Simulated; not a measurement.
# FHSSi: energy of protonation at one site from a Python script

The task is the energy of protonation at one site, for FHSSi. SMILES: F[Si]S.

Program: an electronic-structure code through its Python package. Level of theory: PBE0+D4/6-31G*. These are calculated values, not measurements.

## (1) The system

Bond lengths: F1–Si2 1.589 Å, Si2–S3 2.139 Å, S3–H4 1.265 Å. Angles: F1–Si2–S3 105.6°, Si2–S3–H4 98.4°.

The script holds or builds the structure itself.

## (2) The script

pa_fhssi.py reads:

```python
import dft
from ase import Atoms
import numpy as np

BASIS_SET = "6-31G*"
FUNCTIONAL = "pbe0"
VDW = "d4"
CHARGE = 1
FMAX = 0.01

atoms = Atoms(["F", "Si", "S", "H"], positions=[
    (-1.1807, 0.0366, 1.1493),
    (0.0627, 0.9442, 0.7554),
    (0.9758, -0.0237, -0.9199),
    (0.1977, -1.0174, -1.0051),
])
system = dft.Crystal.molecule_from_ase(atoms)

calculation = (
    system.calculation()
    .basis(gaussian=BASIS_SET)
    .functional(FUNCTIONAL, dispersion=VDW)
)
symbols = [site.symbol for site in system.cartesian_sites]
start = np.array([site.position_ang for site in system.cartesian_sites], dtype=float)
summary = calculation.relax(force_tolerance=0.01, max_steps=100).run().report
end = np.array(summary["positions_ang"])

away = sum((end[2] - end[j]) / np.linalg.norm(end[2] - end[j]) for j in [1, 3]) + np.array([0.15, 0.1, -0.2])
proton = end[2] + 1.4 * away / np.linalg.norm(away)
acid = dft.Crystal.molecule()
for symbol, place in zip(symbols, end):
    acid = acid.atom(symbol, place.tolist())
acid = acid.atom("H", proton.tolist())
protonated = (
    acid.calculation()
    .basis(gaussian=BASIS_SET)
    .functional(FUNCTIONAL, dispersion=VDW)
    .charge(CHARGE)
    .relax(force_tolerance=FMAX, max_steps=80)
)
after = protonated.run().report
xyz = np.array(after["positions_ang"])
reach = np.linalg.norm(xyz[:-1] - xyz[-1], axis=1)
print(f"base {summary['free_energy_ev']:.5f} eV, protonated {after['free_energy_ev']:.5f} eV")
print(f"the proton ends {reach.min():.3f} A from {symbols[reach.argmin()]}{reach.argmin()}")
print(f"electronic proton affinity {23.060548 * (summary['free_energy_ev'] - after['free_energy_ev']):.1f} kcal/mol")
```

## (3) The calls as engine input

The package turns the script's settings into the engine's input (first run):

```yaml
crystal:
  periodic: [false, false, false]
  atoms:
    - { symbol: F, position_ang: [-1.1807, 0.0366, 1.1493] }
    - { symbol: Si, position_ang: [0.0627, 0.9442, 0.7554] }
    - { symbol: S, position_ang: [0.9758, -0.0237, -0.9199] }
    - { symbol: H, position_ang: [0.1977, -1.0174, -1.0051] }
basis:
  gaussian:
    orbitals: "6-31G*"
hamiltonian:
  xc: pbe0
  dispersion: d4
relax:
  f_tol: 0.01
  max_steps: 100
```

## (4) The run

Launch:

```console
$ python pa_fhssi.py
```

Output:

```text
base -21436.75114 eV, protonated -21444.58490 eV
the proton ends 1.348 A from S2
electronic proton affinity 180.7 kcal/mol
```

Run time: 41 s. Hardware: 1 thread of Arm Neoverse V1, shared host; peak memory 0.2 GiB.

## (5) What changed from run to run

The engine's inputs for the other runs:

Run 2, against run 1:

```diff
@@ -4,4 +4,5 @@
-    - { symbol: F, position_ang: [-1.1807, 0.0366, 1.1493] }
-    - { symbol: Si, position_ang: [0.0627, 0.9442, 0.7554] }
-    - { symbol: S, position_ang: [0.9758, -0.0237, -0.9199] }
-    - { symbol: H, position_ang: [0.1977, -1.0174, -1.0051] }
+    - { symbol: F, position_ang: [-1.1479481980026756, -0.015885929859254737, 1.0807216775258979] }
+    - { symbol: Si, position_ang: [0.0799935979987144, 1.0009991773779066, 0.7799645249699005] }
+    - { symbol: S, position_ang: [0.9899629185988909, -0.0026321838512467005, -0.9075913234301733] }
+    - { symbol: H, position_ang: [0.13349168140507026, -1.0427810636674053, -0.9733948790656252] }
+    - { symbol: H, position_ang: [2.060333949928628, 0.359031185840579, -1.7343352150394598] }
@@ -13,0 +15 @@
+total_charge: 1.0
@@ -16 +18 @@
-  max_steps: 100
+  max_steps: 80
```

## (6) What the script built

Run 2 starts from these 5 atoms:

```xyz
5

F    -1.148   -0.016    1.081
Si    0.080    1.001    0.780
S     0.990   -0.003   -0.908
H     0.133   -1.043   -0.973
H     2.060    0.359   -1.734
```

## (7) The engine's runs

One row for each of the 2 runs:

```
run             system  relax.max_steps  energy (eV)  SCF cycles in all  CPU time (s)
  1              FHSSi              100  -21436.7511                 68            14
  2  FH2SSi, charge +1               80  -21444.5849                115            27
```

Totals carry meaning only in balanced differences at one level of theory.

## (8) The relaxation of run 1, step by step

Relaxation path:

```
step  E - E(step 1) (eV)  largest force component (eV/Å)
   1              0.0000                          2.2534
   2             -0.0981                          1.0679
   3             -0.1555                          0.4333
   4             -0.1606                          0.1582
   5             -0.1619                          0.0387
   6             -0.1620                          0.0101
   7             -0.1620                          0.0023
```

Step 1 is the start.

Before: Bond lengths: F1–Si2 1.589 Å, Si2–S3 2.139 Å, S3–H4 1.265 Å. Angles: F1–Si2–S3 105.6°, Si2–S3–H4 98.4°.

After: Bond lengths: F1–Si2 1.622 Å, Si2–S3 2.164 Å, S3–H4 1.349 Å. Angles: F1–Si2–S3 99.9°, Si2–S3–H4 97.4°.

## (9) The relaxation of run 2, step by step

The steps of the relaxation:

| step | energy from step 1 (eV) | largest force component (eV/Å) |
| --- | --- | --- |
| 1 | 0.0000 | 2.6801 |
| 2 | -0.7296 | 1.2385 |
| 3 | -0.9170 | 1.1974 |
| 4 | -1.0892 | 0.6490 |
| 5 | -1.2236 | 1.3425 |
| 6 | -1.3031 | 0.8540 |
| 7 | -1.3170 | 0.5609 |
| 8 | -1.3149 | 0.8519 |
| 9 | -1.3406 | 0.0581 |
| 10 | -1.3414 | 0.0413 |
| 11 | -1.3423 | 0.0284 |
| 12 | -1.3424 | 0.0146 |
| 13 | -1.3424 | 0.0095 |

Step 1 is the start. Step 8 was tried and not accepted.

Before: Bond lengths: F1–Si2 1.622 Å, Si2–S3 2.164 Å, S3–H4 1.349 Å, S3–H5 1.400 Å. Angles: F1–Si2–S3 99.9°, Si2–S3–H4 97.4°, Si2–S3–H5 131.5°, H4–S3–H5 131.0°.

After: Bond lengths: F1–Si2 1.583 Å, Si2–S3 2.518 Å, S3–H4 1.349 Å, S3–H5 1.348 Å. Angles: F1–Si2–S3 90.8°, Si2–S3–H4 100.5°, Si2–S3–H5 102.2°, H4–S3–H5 95.7°.

## (10) Outcome

| quantity | value |
| --- | --- |
| electronic proton affinity | 180.7 kcal/mol |
| runs compared | 2 |
| moves of the relaxation of run 1 | 6 |
| energy gained in run 1 | 0.162 eV |
| last largest force component of run 1 | 0.0023 eV/Å |
| moves of the relaxation of run 2 | 11 |
| energy gained in run 2 | 1.342 eV |
| last largest force component of run 2 | 0.0095 eV/Å |

In words: Run 1: After 6 moves the largest shift is 0.092 Å, of atom 1 (F). Run 2: The relaxation took 11 moves; the largest shift is 0.547 Å, of atom 3 (S). The proton is put on one chosen atom, which needn't be the most basic site, so the molecule's proton affinity can be higher; the ends are stationary points, not checked by frequencies, and zero-point and thermal terms count only where printed.
